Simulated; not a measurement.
**A relaxation, step by step**

C3H7N, singlet, PBE0-D4/def2-TZVP. Settings:

```yaml
hamiltonian: {xc: pbe0, dispersion: d4}
relax: {f_tol: 0.005, max_steps: 200}
```

Start, a step off a saddle point along its unstable mode:

H1  (1.206, -1.386, 0.234)
C2  (1.301, -0.198, 0.514)
C3  (-0.042, -0.211, -0.072)
C4  (-0.900, 0.956, -0.400)
N5  (-0.294, -1.464, -0.291)
H6  (1.295, -0.410, 1.557)
H7  (1.996, 0.651, 0.309)
H8  (-1.774, 0.655, -0.978)
H9  (-1.217, 1.488, 0.497)
H10  (-0.317, 1.667, -0.998)
H11  (-1.254, -1.749, -0.374)
(Å)

```tsv
step	energy less the last (meV)	largest force component (eV/Å)
1	1909.6	2.709
2	990.2	2.131
3	344.5	1.051
4	98.8	1.275
5	17.2	0.496
6	9.6	0.262
7	1.8	0.059
8	0.4	0.030
9	0.1	0.023
10	0.1	0.038
11	0.0	0.003
12	0.0	0.005
13 (rejected trial)	0.0	0.017
14	0.0	0.001
```

Step 8, positions (Å) and forces (eV/Å):

| atom | x | y | z | Fx | Fy | Fz |
| --- | --- | --- | --- | --- | --- | --- |
| H1 | 1.737 | -1.245 | 0.617 | -0.004 | 0.004 | 0.002 |
| C2 | 1.247 | -0.275 | 0.553 | 0.015 | 0.000 | 0.016 |
| C3 | -0.095 | -0.416 | -0.094 | -0.030 | -0.017 | -0.017 |
| C4 | -0.857 | 0.862 | -0.302 | 0.016 | 0.005 | -0.009 |
| N5 | -0.503 | -1.571 | -0.422 | 0.013 | 0.007 | -0.002 |
| H6 | 1.142 | 0.144 | 1.559 | 0.001 | -0.001 | -0.002 |
| H7 | 1.878 | 0.417 | -0.011 | 0.002 | -0.007 | -0.005 |
| H8 | -1.831 | 0.682 | -0.758 | 0.001 | -0.006 | 0.007 |
| H9 | -1.002 | 1.380 | 0.650 | -0.010 | 0.003 | 0.006 |
| H10 | -0.288 | 1.541 | -0.944 | -0.005 | 0.004 | -0.001 |
| H11 | -1.429 | -1.518 | -0.848 | 0.003 | 0.008 | 0.006 |

Step 9, positions (Å) and forces (eV/Å):

```csv
atom,x,y,z,Fx,Fy,Fz
H1,1.728,-1.249,0.635,-0.004,0.002,0.000
C2,1.247,-0.276,0.554,0.006,0.004,-0.005
C3,-0.094,-0.415,-0.096,0.023,0.003,0.021
C4,-0.858,0.862,-0.298,-0.009,-0.006,-0.002
N5,-0.498,-1.570,-0.430,-0.014,0.009,-0.003
H6,1.146,0.163,1.552,-0.003,0.000,-0.003
H7,1.886,0.399,-0.024,0.006,-0.001,0.001
H8,-1.833,0.678,-0.753,-0.003,0.004,-0.001
H9,-1.006,1.377,0.656,-0.001,-0.006,0.000
H10,-0.294,1.546,-0.939,0.003,-0.001,-0.002
H11,-1.424,-1.515,-0.857,-0.004,-0.008,-0.006
```

Step 12, positions (Å) and forces (eV/Å):

```
atom       x       y       z      Fx      Fy      Fz
  H1   1.722  -1.251   0.648  -0.001   0.002   0.000
  C2   1.249  -0.276   0.552   0.001   0.000   0.002
  C3  -0.094  -0.415  -0.096   0.005   0.000  -0.002
  C4  -0.860   0.861  -0.296  -0.002  -0.001   0.000
  N5  -0.498  -1.569  -0.430  -0.002   0.001   0.001
  H6   1.153   0.181   1.541   0.000   0.000  -0.001
  H7   1.893   0.384  -0.038  -0.001  -0.001   0.001
  H8  -1.828   0.679  -0.766   0.000   0.001   0.000
  H9  -1.023   1.364   0.662   0.000  -0.001  -0.001
 H10  -0.290   1.555  -0.921   0.000  -0.001   0.001
 H11  -1.424  -1.515  -0.857   0.000   0.000   0.000
```

Last step (14):

| atom | x (Å) | y (Å) | z (Å) |
| --- | --- | --- | --- |
| H1 | 1.7210 | -1.2514 | 0.6497 |
| C2 | 1.2493 | -0.2755 | 0.5512 |
| C3 | -0.0939 | -0.4148 | -0.0958 |
| C4 | -0.8602 | 0.8612 | -0.2954 |
| N5 | -0.4986 | -1.5689 | -0.4301 |
| H6 | 1.1533 | 0.1836 | 1.5399 |
| H7 | 1.8939 | 0.3821 | -0.0402 |
| H8 | -1.8266 | 0.6799 | -0.7678 |
| H9 | -1.0253 | 1.3622 | 0.6632 |
| H10 | -0.2889 | 1.5565 | -0.9178 |
| H11 | -1.4241 | -1.5150 | -0.8569 |

The run took about 25 s on 4 CPU threads of a Oxide Virtual Turin-like (shared host).
